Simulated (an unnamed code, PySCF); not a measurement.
Species: C$_{2}$H$_{6}$O, charge 0, singlet. C2H6O (SMILES COC).
B3LYP-D3(BJ)/def2-TZVP minimum from the unnamed code:
```
O
C 1 1.4094
H 2 1.0890 1 107.47
H 2 1.0983 3 109.03 1 120.94
H 2 1.0983 3 109.03 4 118.12
C 1 1.4094 2 112.50 3 -180.00
H 6 1.0890 1 107.47 2 -180.00
H 6 1.0983 7 109.03 1 -120.94
H 6 1.0983 7 109.03 8 -118.12
```

Quantity: enthalpy of formation at 298 K (by atomisation, with ideal-gas terms from PySCF's Hessian at B3LYP-D3(BJ)/def2-TZVP and the atoms' measured values of the G2/97 table; no spin-orbit terms), in kJ/mol. Open shells are spin-unrestricted; no spin-orbit coupling. CBS(X,Y): correlation extrapolated as X^-3, Hartree-Fock from the larger set. A bracket is a step between two methods taken in the basis named. The functionals are non-relativistic, so their misses hold any scalar relativity. Double hybrids freeze cores in their MP2 part. '+ core + X2C': CCSD(T) terms for core correlation (cc-pwCVTZ) and scalar relativity (cc-pVTZ-DK). Where a partner has so few electrons that a lower coupled-cluster level is exact, that level stands in.

Measured: -44.0 kcal/mol, -184.0 kJ/mol (Active Thermochemical Tables 1.112 (ions: stationary electron), as tabulated in the package chemicals); atomic spin-orbit terms, which the calculations lack, would raise the computed values.

Problem. What does PBE/def2-TZVPD (unnamed code) give here, and how do the other levels compare?

Solution. PBE gives -228.8 kJ/mol, 44.8 kJ/mol below it. Errors of the others: r2SCAN/def2-TZVPD (unnamed code) 6.9; B2PLYP/def2-TZVPD (unnamed code) 43.5; CCSD(T)/CBS(cc-pVTZ,cc-pVQZ) + core + X2C (unnamed code) -3.2; CCSD(T)/CBS(cc-pVTZ,cc-pVQZ) + [CCSDT(Q) - CCSD(T)]/cc-pVDZ + core + X2C (unnamed code) -5.3 kJ/mol. Clearly nearer than PBE: r2SCAN/def2-TZVPD, CCSD(T)/CBS(cc-pVTZ,cc-pVQZ) + core + X2C, CCSD(T)/CBS(cc-pVTZ,cc-pVQZ) + [CCSDT(Q) - CCSD(T)]/cc-pVDZ + core + X2C. B2PLYP/def2-TZVPD misses by about as much as PBE, with the opposite sign; the missing spin-orbit terms are large enough to swap the order of these two.
